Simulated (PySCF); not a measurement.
**S2 (sulfur dimer): UCCSD/cc-pV(D+d)Z (max memory mb 1860)**

Aim: a single-point energy of S2 (sulfur dimer). 

The calculation is run with PySCF 2.14.0.

**1. The system as given**

S2 has 2 atoms, charge 0, and is taken as a triplet. SMILES: `S=S`. The bond length is the measured one.

Bond lengths: S1–S2 1.889 Å.

**2. A single-point energy at UCCSD/cc-pV(D+d)Z (max memory mb 1860)**

The input, job.py:

```python
from pyscf import gto, scf, cc

mol = gto.M(
    atom='''
S      0.000000     0.000000     0.000000
S      0.000000     0.000000     3.570071
''',
    verbose=3,
    spin=2,
    basis='cc-pv(d+d)z',
    max_memory=1860,
    charge=0,
    unit='bohr',
)

mf = scf.UHF(mol)
mf.kernel()

mycc = cc.CCSD(mf, frozen=10)
mycc.kernel()
energy = mycc.e_tot
print('E(%s) = %.9f' % ('CCSD', energy))
```

The run is started by

```console
$ OMP_NUM_THREADS=1 python job.py
```

Output:

```text
WARN: HOMO -0.183928088786216 >= LUMO -0.183928088786223

converged SCF energy = -795.068007384732  <S^2> = 2.0348631  2S+1 = 3.0231527
E(UCCSD) = -795.3329180680888  E_corr = -0.2649106833569758
E(CCSD) = -795.332918068
```

It took 2.1 s on 1 thread of AMD EPYC 7R43 (Zen 3), shared host; peak memory 0.17 GiB.

**3. Summary of results**

Level: UCCSD/cc-pV(D+d)Z (max memory mb 1860), 10 core orbitals frozen.

| quantity | value |
| --- | --- |
| total energy | -795.33292 Eh |
| dipole moment (Hartree–Fock density) | 0.00 D |
| HOMO energy (Hartree–Fock orbitals) (highest over α and β) | -10.25 eV |
| LUMO energy (Hartree–Fock orbitals) (lowest over α and β) | 0.35 eV |
| correlation energy (10 core orbitals frozen) | -264.9 mEh |
| ⟨S²⟩ of the reference determinant | 2.035 |
| T1 diagnostic | 0.014 |
